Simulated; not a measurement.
in.yaml

```yaml
crystal:
  periodic: [false, false, false]
  atoms:
    - {symbol: Ge, position_ang: [0.000000, 0.000000, 0.000000]}
    - {symbol: As, position_ang: [0.000000, 0.000000, 2.405300]}
basis:
  gaussian: {orbitals: 6-31G}
total_charge: 1
correlation: {method: fic_mrcisd_q_relaxed, electrons: outside_noble_gas, active_space: {window: {electrons: 8, orbitals: 4}, states: [{multiplicity: 1, weights: [0.5, 0.5, 0.5, 1]}], root: 3}}
accuracy: high
```

```sh
$ dft run in.yaml --threads 1 --pin off --events-out ev --progress --plain --max-ram 2393MiB
```

Output:

```
830 factors; integrals over basis functions are off by at most 4.3e-9 eV
mean field evaluation 1: about -117236.3656 eV, gradient 2.4e1 eV
mean field evaluation 2: about -117236.4056 eV, gradient 2.4e1 eV
mean field evaluation 4: about -117239.2779 eV, gradient 2.2e0 eV
mean field evaluation 8: about -117239.3066 eV, gradient 2.5e-1 eV
mean field evaluation 16: about -117239.3073 eV, gradient 1.4e-3 eV
mean field evaluation 32: about -117239.4815 eV, gradient 1.3e0 eV
mean field evaluation 64: about -117231.7740 eV, gradient 1.7e1 eV
mean field evaluation 96: about -117239.2972 eV, gradient 7.1e-1 eV
mean field evaluation 128: about -117241.2610 eV, gradient 2.3e-2 eV
mean field evaluation 160: about -117239.3072 eV, gradient 5.9e-2 eV
mean field -117241.25636652 eV, -4308.5367024920 hartree, gradient 2.9e-8 eV, S^2 0.000000; 10 other end points of the search recorded, 0 dependent functions left out; unrestricted orbitals would lower it
reference -117241.25636652 eV, -4308.5367024920 hartree; 32, 32 occupied and 26, 26 virtual orbitals, 830 factors
Error: 4 states are sought, and the space of determinants holds 1 states of this symmetry and spin
```

The run gave no result to rely on (stopped by an error).

Ran on 1 thread of Arm Neoverse V1, shared host: 4.5 s wall, 0.15 GiB peak host memory.
